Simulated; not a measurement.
```yaml
crystal:
  periodic: [false, false, false]
  atoms:
    - {symbol: C, position_ang: [0.108081, 0.959653, 0.006644]}
    - {symbol: C, position_ang: [0.620973, -0.310602, -0.447791]}
    - {symbol: C, position_ang: [0.425023, -1.305091, 0.409163]}
    - {symbol: N, position_ang: [-0.093116, -1.481859, -0.596819]}
    - {symbol: H, position_ang: [-1.273265, 1.292032, -0.899602]}
    - {symbol: H, position_ang: [-1.119088, 0.929503, 0.836361]}
    - {symbol: H, position_ang: [0.463969, 1.870593, 0.272369]}
    - {symbol: H, position_ang: [1.042284, -0.095080, -1.431162]}
    - {symbol: H, position_ang: [0.715161, -2.138453, 1.125132]}
basis:
  gaussian: {orbitals: cc-pVTZ-DK}
hamiltonian: {xc: {name: HF}}
correlation: {method: rpa}
```

```sh
$ dft run in.yaml --threads 2 --pin off --events-out ev --progress --plain --max-ram 4352MiB
```

Output, abridged:

```
Functional definition: HF
1079 factors; integrals over basis functions are off by at most 8.2e-4 eV
mean field evaluation 1: about -4643.3428 eV, gradient 3.2e1 eV
mean field evaluation 2: about -4643.3465 eV, gradient 3.2e1 eV
mean field evaluation 4: about -4646.2844 eV, gradient 3.9e0 eV
mean field evaluation 8: about -4646.3526 eV, gradient 2.2e-1 eV
mean field -4646.35301150 eV, -170.7503237614 hartree, gradient 2.9e-6 eV, S^2 0.000000; 0 other end points of the search recorded, 0 dependent functions left out; unrestricted orbitals would lower it
mean field evaluation 16: about -4646.3140 eV, gradient 3.3e0 eV
4 core orbitals not correlated: weight in the atoms' cores, before any rotation towards them, 1.000 or more for the frozen orbitals, at most 0.000 for the correlated occupied ones
reference -4646.35301150 eV, -170.7503237614 hartree; 11, 11 occupied and 175, 175 virtual orbitals, 1079 factors
Total energy: -4668.83452998 eV, -171.5765043271 hartree
Relativity: scalar
```

Hardware: 2 threads of an Arm Neoverse V1 on a shared host. Wall time 3.1 s, peak host memory 0.39 GiB.
